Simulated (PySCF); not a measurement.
2-cyclopenten-1-one, C₅H₆O.
InChI=1S/C5H6O/c6-5-3-1-2-4-5/h1,3H,2,4H2

The closed-shell ground state was solved at several levels (PySCF, density fitting, gas phase, non-relativistic). Geometry: PBE0-D3(BJ)/def2-SVP; no solvent, vibrations or thermal averaging.

| level | basis functions | total energy (Eh) | HOMO (eV) | LUMO (eV) | gap (eV) | dipole (D) |
| --- | --- | --- | --- | --- | --- | --- |
| PBE0/pcSseg-1 | 132 | -269.0066 | -7.11 | -1.35 | 5.76 | 3.80 |
| wB97X-D/pcSseg-2 | 300 | -269.3591 | -9.00 | 0.43 | 9.43 | 3.99 |
| CAM-B3LYP/def2-SVPD | 171 | -269.0305 | -8.63 | -0.27 | 8.36 | 4.09 |

Task: What might B3LYP/pcJ-1 (222 basis functions) give for the same quantities?

Result: Total energy -269.3631 Eh, HOMO -6.83 eV, LUMO -1.54 eV, gap 5.29 eV, dipole 3.80 D.

Task: Over all these levels, which gives the widest orbital gap and which the narrowest?

Result: wB97X-D/pcSseg-2 (range-separated hybrid) has the widest, 9.43 eV, and B3LYP/pcJ-1 (global hybrid, 20 % exact exchange) the narrowest, 5.29 eV. Functional and basis both differ between the two, so the spread mixes both effects.

Task: How far do the dipole and the HOMO energy spread over the levels?

Result: The dipole runs from 3.80 to 4.09 D (mean 3.92 D) and the HOMO from -9.00 to -6.83 eV.

wB97X-D is run here without its empirical dispersion term; that term would change no orbital, density or response property at a fixed geometry.

Wall time of the runs with 12 atoms in the input: PBE0/pcSseg-1 NMR shielding, 9.6 s; B3LYP/pcJ-1 indirect spin-spin coupling, 20 s; TDDFT CAM-B3LYP/def2-SVPD, 30 s; wB97X-D/pcSseg-2 NMR shielding, 46 s. They ran on one thread (processor not recorded). This isn't a like-for-like benchmark.
